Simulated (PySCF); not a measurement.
# The first ionisation energy along the halogens

Calculated with PySCF 2.14 from differences of total energies of unrestricted determinants, without spin-orbit coupling. Values in eV. The last column holds reference values (NIST; (s) semi-empirical, (t) theoretical, else measured). Unmarked ones compare directly (S terms, centres of terms, or small fine structure); those marked * lie between the lowest fine-structure levels and include a spin-orbit shift.

```csv
element,configurations,MP2 (valence and next inner shell),SCS-MP2 (valence and next inner shell),CCSD (valence and next inner shell),SCS-MP2 (valence),CCSD(T) (valence),r2SCAN,reference
"F (ANO-RCC-VTZP, spin-free X2C)",[He] 2s2 2p5 → [He] 2s2 2p4,17.249,17.223,17.154,17.220,17.191,17.521,17.427
"Cl (ANO-RCC-VTZP, spin-free X2C)",[Ne] 3s2 3p5 → [Ne] 3s2 3p4,12.717,12.711,12.679,12.707,12.724,12.985,12.974
"Br (ANO-RCC-VTZP, spin-free X2C)",[Ar] 3d10 4s2 4p5 → [Ar] 3d10 4s2 4p4,11.606,11.582,11.582,11.544,n/a,11.853,11.844
"At (ANO-RCC-VTZP, spin-free X2C)",[Xe] 4f14 5d10 6s2 6p5 → [Xe] 4f14 5d10 6s2 6p4,9.949,9.896,9.890,9.764,9.836,9.952,9.318 *
```

Fill in the row of I (ANO-RCC-VTZP, spin-free X2C) ([Kr] 4d10 5s2 5p5 → [Kr] 4d10 5s2 5p4).

MP2 (valence and next inner shell) 10.428; SCS-MP2 (valence and next inner shell) 10.388; CCSD (valence and next inner shell) 10.380; SCS-MP2 (valence) 10.290; CCSD(T) (valence) 10.345; r2SCAN 10.559; reference 10.519 (eV).

For At a determinant mixes LS terms or the coupling is close to jj, so these rows are model values.

"Valence" correlates the outer s and p shells and, in groups 3 to 12 and the f block, the outer d or f shell, open or full, or the next shell where the ion has no valence electron left; the wider scheme adds the next inner shell.
